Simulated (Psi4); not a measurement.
# C3H2N (SMILES [H]/N=[C]/C#C): UB3LYP/6-31G(d) (spherical functions, sweep point 4)

What is the vertical electron affinity of C3H2N at UB3LYP/6-31G* (spherical functions, sweep point 4)? 

The results are computed with Psi4 1.11.

4 further runs of the same task are left out: 4 set aside as unsound or not needed.

## Step 1: The structure to begin with

The species is C3H2N (6 atoms), meant as a doublet with charge 0. SMILES: `[H]/N=[C]/C#C`. The shape is that of a GFN2-xTB optimisation.

Bond lengths: C1–C2 1.234 Å, C2–C3 1.318 Å, C3–N4 1.224 Å, C1–H5 1.051 Å, N4–H6 1.014 Å. Angles: C1–C2–C3 162.0°, C2–C3–N4 152.5°, C2–C1–H5 157.5°, C3–N4–H6 121.8°.

## Step 2: The energy at UB3LYP/6-31G(d) (spherical functions, sweep point 4)

The input, input.in:

```
memory 1.6 GB

molecule m {
  0 2
  C      1.528910     0.134890    -0.963860
  C      0.565090     0.019690    -0.201230
  C     -0.667520    -0.028160     0.262280
  N     -1.483520    -0.174770     1.162930
  H      2.538190     0.156530    -1.256720
  H     -2.481150    -0.108170     0.996590
  units angstrom
  symmetry c1
}

set {
  basis                6-31G*
  reference            uks
  puream               true
  scf_type             pk
  dft_radial_points    50
  dft_spherical_points 194
  maxiter              150
}

result, w = energy('b3lyp', return_wfn=True)
```

On the command line:

```console
$ psi4 input.in input.out -n 1
```

input.out:

```text
[...]
  Running in c1 symmetry.
[...]
  Nuclear repulsion =   83.780191782214857
[...]
  Multiplicity = 2
[...]
  Nalpha       = 14
  Nbeta        = 13
[...]
    Number of basis functions: 60
[...]
   @UKS iter   1:  -169.90862990344414   -3.39773e-01   1.01992e-02 ADIIS/DIIS
[...]
   @UKS iter  12:  -170.11395849517345   -1.64406e-08   3.26550e-07 DIIS
[...]
   @S^2 Observed:                7.687014504E-01
[...]
    Orbital Energies [Eh]
    ---------------------
    Alpha Occupied:
       1A    -14.358376     2A    -10.255942     3A    -10.209796
       4A    -10.204907     5A     -0.937814     6A     -0.788679
       7A     -0.679707     8A     -0.565031     9A     -0.518204
      10A     -0.409843    11A     -0.388990    12A     -0.316440
      13A     -0.286686    14A     -0.178467
    Alpha Virtual:
      15A     -0.060258    16A      0.056471    17A      0.093103
      18A      0.138455    19A      0.146444    20A      0.298341
      21A      0.401902    22A      0.405344    23A      0.481155
      24A      0.503767    25A      0.509984    26A      0.583105
[...]
  @UKS Final Energy:  -170.11395849517345
   => Energetics <=
    Nuclear Repulsion Energy =             83.7801917822148567
    One-Electron Energy =                -394.0272784613526937
    Two-Electron Energy =                 159.4269782930033443
    DFT Exchange-Correlation Energy =     -19.2938501090389316
    Empirical Dispersion Energy =           0.0000000000000000
    VV10 Nonlocal Energy =                  0.0000000000000000
    Total Energy =                       -170.1139584951734491
[...]
 Multipole Moments:
 ------------------------------------------------------------------------------------
     Multipole            Electronic (a.u.)      Nuclear  (a.u.)        Total (a.u.)
 ------------------------------------------------------------------------------------
 L = 1.  Multiply by 2.5417464519 to convert [e a0] to [Debye]
 Dipole X            :         -0.2943151            0.1872873           -0.1070278
 Dipole Y            :         -0.0110128            0.0775682            0.0665554
 Dipole Z            :          0.1089756           -0.4339714           -0.3249958
 Magnitude           :                                                    0.3485783
[...]
```

Run time: 2.9 s. Hardware: 1 thread of Intel Xeon 6975P-C (Granite Rapids), shared host; peak memory 0.31 GiB.

## Step 3: The singlet anion

The input, c3h2n.in:

```
memory 1600 MB

molecule {
  -1 1
  C      1.528910     0.134890    -0.963860
  C      0.565090     0.019690    -0.201230
  C     -0.667520    -0.028160     0.262280
  N     -1.483520    -0.174770     1.162930
  H      2.538190     0.156530    -1.256720
  H     -2.481150    -0.108170     0.996590
  symmetry c1
}

set globals {
  basis 6-31G*
  puream true
  scf_type pk
  dft_radial_points 50
  dft_spherical_points 194
}

energy_value, wavefunction = energy('b3lyp', return_wfn=True)
```

On the command line:

```console
$ psi4 -n 1 c3h2n.in c3h2n.out
```

c3h2n.out:

```text
[...]
  Running in c1 symmetry.
[...]
  Nuclear repulsion =   83.780191782214857
[...]
  Multiplicity = 1
[...]
  Nalpha       = 14
  Nbeta        = 14
[...]
    Number of basis functions: 60
[...]
   @RKS iter   1:  -169.72891017986782   -1.60053e-01   1.31066e-02 ADIIS/DIIS
[...]
   @RKS iter  10:  -170.09499032589261   -9.43325e-09   1.57612e-07 DIIS
[...]
    Orbital Energies [Eh]
    ---------------------
    Doubly Occupied:
       1A    -14.086315     2A     -9.953357     3A     -9.944210
       4A     -9.919299     5A     -0.667997     6A     -0.517516
       7A     -0.403143     8A     -0.303757     9A     -0.255178
      10A     -0.129050    11A     -0.127653    12A     -0.044735
      13A     -0.030586    14A      0.111015
[...]
  @RKS Final Energy:  -170.09499032589261
   => Energetics <=
    Nuclear Repulsion Energy =             83.7801917822148567
    One-Electron Energy =                -401.1319466422989990
    Two-Electron Energy =                 166.8251137541545859
    DFT Exchange-Correlation Energy =     -19.5683492199630322
    Empirical Dispersion Energy =           0.0000000000000000
    VV10 Nonlocal Energy =                  0.0000000000000000
    Total Energy =                       -170.0949903258926099
[...]
 Multipole Moments:
 ------------------------------------------------------------------------------------
     Multipole            Electronic (a.u.)      Nuclear  (a.u.)        Total (a.u.)
 ------------------------------------------------------------------------------------
 L = 1.  Multiply by 2.5417464519 to convert [e a0] to [Debye]
 Dipole X            :         -0.4252613            0.1872873           -0.2379740
 Dipole Y            :         -0.0908293            0.0775682           -0.0132611
 Dipole Z            :          0.5431461           -0.4339714            0.1091747
 Magnitude           :                                                    0.2621576
[...]
```

It took 2.2 s on 1 thread of Intel Xeon 6975P-C (Granite Rapids), shared host; peak memory 0.3 GiB.

## Step 4: What came out

At UB3LYP/6-31G* (spherical functions, sweep point 4):

```
                                                            quantity          value
                                         doublet C3H2N: total energy  -170.11396 Eh
                                        doublet C3H2N: dipole moment         0.89 D
                   doublet C3H2N: HOMO energy (highest over α and β)       -4.86 eV
                    doublet C3H2N: LUMO energy (lowest over α and β)       -1.98 eV
                                                 doublet C3H2N: ⟨S²⟩          0.769
                                         singlet anion: total energy  -170.09499 Eh
                                          singlet anion: HOMO energy        3.02 eV
                                          singlet anion: LUMO energy        5.49 eV
singlet anion: HOMO–LUMO gap (to an unbound level, set by the basis)        2.47 eV
                   vertical electron affinity (to the singlet anion)      -0.516 eV
```

**Reading.** The anion lies 0.52 eV (49.8 kJ/mol) above the neutral: the electron isn't bound at this level, and such a value depends on the basis. Without diffuse functions anions come out too high. The HOMO (singlet anion) lies at positive energy, 3.02 eV; only total energies tell whether the electron is bound.
